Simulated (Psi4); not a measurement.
# [BH4]− (SMILES [H][B-]([H])([H])[H]): M06-L/def2-QZVPD (density fitting, sweep point 6)

What is the energy change on altering one bond length of [BH4]− at M06-L/def2-QZVPD (density fitting, sweep point 6)? 

Program for the calculation: Psi4 1.11.

**1. The molecule**

The species is [BH4]− (5 atoms), meant as a singlet with charge -1. As SMILES, `[H][B-]([H])([H])[H]`. Geometry: relaxed at GFN2-xTB.

Bond lengths: B1–H2 1.229 Å, B1–H3 1.229 Å, B1–H4 1.229 Å, B1–H5 1.229 Å. Angles: H2–B1–H3 109.5°, H2–B1–H4 109.5°, H2–B1–H5 109.5°, H3–B1–H4 109.5°, H3–B1–H5 109.5°, H4–B1–H5 109.5°.

**2. A single-point energy at M06-L/def2-QZVPD (density fitting, sweep point 6)**

File bh4.inp:

```
memory 1600 MB

molecule {
  -1 1
  B      0.000000    -0.000190    -0.000050
  H      0.011880    -0.020580     1.229120
  H      1.154650     0.011840    -0.420810
  H     -0.587600     1.007810    -0.387560
  H     -0.578930    -0.998880    -0.420690
  symmetry c1
}

set globals {
  puream               true
  scf_type             df
  dft_radial_points    99
  dft_spherical_points 590
}

energy_value = energy("m06-l/def2-QZVPD")
```

The run is started by

```
psi4 -i bh4.inp -o bh4.out -n 1
```

bh4.out, shortened:

```text
[...]
  Running in c1 symmetry.
[...]
  Nuclear repulsion =   10.192673175633663
[...]
  Multiplicity = 1
[...]
  Nalpha       = 5
  Nbeta        = 5
[...]
    Number of basis functions: 195
[...]
   @DF-RKS iter   1:   -26.93551779923309   -2.74982e-01   3.60071e-03 DIIS/ADIIS
[...]
   @DF-RKS iter   8:   -27.26831793945815   -6.72184e-07   8.98386e-07 DIIS
[...]
    Orbital Energies [Eh]
    ---------------------
    Doubly Occupied:
       1A     -6.323537     2A     -0.221277     3A     -0.030421
       4A     -0.030366     5A     -0.030337
[...]
  @DF-RKS Final Energy:   -27.26831793945815
   => Energetics <=
    Nuclear Repulsion Energy =             10.1926731756336633
    One-Electron Energy =                 -57.8718982078929685
    Two-Electron Energy =                  26.1476681657140837
    DFT Exchange-Correlation Energy =      -5.7367610729129321
    Empirical Dispersion Energy =           0.0000000000000000
    VV10 Nonlocal Energy =                  0.0000000000000000
    Total Energy =                        -27.2683179394581501
[...]
 Multipole Moments:
 ------------------------------------------------------------------------------------
     Multipole            Electronic (a.u.)      Nuclear  (a.u.)        Total (a.u.)
 ------------------------------------------------------------------------------------
 L = 1.  Multiply by 2.5417464519 to convert [e a0] to [Debye]
 Dipole X            :          0.0000391           -0.0000000            0.0000391
 Dipole Y            :         -0.0015327            0.0007126           -0.0008202
 Dipole Z            :         -0.0006317            0.0001950           -0.0004367
 Magnitude           :                                                    0.0009300
[...]
```

Run time: 44 s. Hardware: 1 thread of Intel Xeon Platinum 8488C (Sapphire Rapids), shared host; peak memory 1.2 GiB.

**3. The distorted shape**

File job.in:

```
memory 1600 MB

molecule m {
  -1 1
  B      0.463146     0.798765     0.336463
  H      0.475026     0.778375     1.565633
  H      1.617796     0.810795    -0.084297
  H     -0.124454     1.806765    -0.051047
  H     -0.578930    -0.998880    -0.420690
  symmetry c1
}

set globals {
  basis def2-QZVPD
  puream true
  scf_type df
  dft_radial_points 99
  dft_spherical_points 590
}

energy('m06-l')
print_variables()
```

The run is started by

```
psi4 -i job.in -o job.out -n 1
```

job.out, shortened:

```text
[...]
  Running in c1 symmetry.
[...]
  Nuclear repulsion =    8.998392953855452
[...]
  Multiplicity = 1
[...]
  Nalpha       = 5
  Nbeta        = 5
[...]
    Number of basis functions: 195
[...]
   @DF-RKS iter   1:   -26.76465111964833   -2.14143e-01   3.78721e-03 DIIS/ADIIS
[...]
   @DF-RKS iter   9:   -27.19061066225966   -1.88316e-07   3.37880e-07 DIIS
[...]
    Orbital Energies [Eh]
    ---------------------
    Doubly Occupied:
       1A     -6.428391     2A     -0.250588     3A     -0.079424
       4A     -0.079386     5A      0.004857
[...]
  @DF-RKS Final Energy:   -27.19061066225966
   => Energetics <=
    Nuclear Repulsion Energy =              8.9983929538554523
    One-Electron Energy =                 -55.0169647572821603
    Two-Electron Energy =                  24.4241923909495284
    DFT Exchange-Correlation Energy =      -5.5962312497824778
    Empirical Dispersion Energy =           0.0000000000000000
    VV10 Nonlocal Energy =                  0.0000000000000000
    Total Energy =                        -27.1906106622596582
[...]
 Multipole Moments:
 ------------------------------------------------------------------------------------
     Multipole            Electronic (a.u.)      Nuclear  (a.u.)        Total (a.u.)
 ------------------------------------------------------------------------------------
 L = 1.  Multiply by 2.5417464519 to convert [e a0] to [Debye]
 Dipole X            :          1.1456973           -0.3474073            0.7982900
 Dipole Y            :          1.9750982           -0.5985861            1.3765122
 Dipole Z            :          0.8319405           -0.2522244            0.5797161
 Magnitude           :                                                    1.6935535
[...]
```

Run time: 44 s. Hardware: 1 thread of Intel Xeon Platinum 8488C (Sapphire Rapids), shared host; peak memory 1.1 GiB.

**4. Outcome**

At M06-L/def2-QZVPD (density fitting, sweep point 6):

| quantity | value |
| --- | --- |
| first shape: total energy | -27.26832 Eh |
| first shape: HOMO energy | -0.83 eV |
| first shape: LUMO energy | 4.33 eV |
| first shape: HOMO–LUMO gap (to an unbound level, set by the basis) | 5.16 eV |
| distorted shape: total energy | -27.19061 Eh |
| distorted shape: HOMO energy | 0.13 eV |
| distorted shape: LUMO energy | 3.95 eV |
| distorted shape: HOMO–LUMO gap (to an unbound level, set by the basis) | 3.82 eV |
| energy change with the B1–H5 bond stretched from 1.229 to 2.211 Å | 2.115 eV |

With the B1–H5 bond stretched from 1.229 to 2.211 Å the energy rises by 2.11 eV (49 kcal/mol). The first shape isn't relaxed at this level, so the change isn't measured from a minimum. The HOMO (distorted shape) lies at positive energy, 0.13 eV, as semi-local functionals often give for anions; only total energies tell whether the electron is bound.
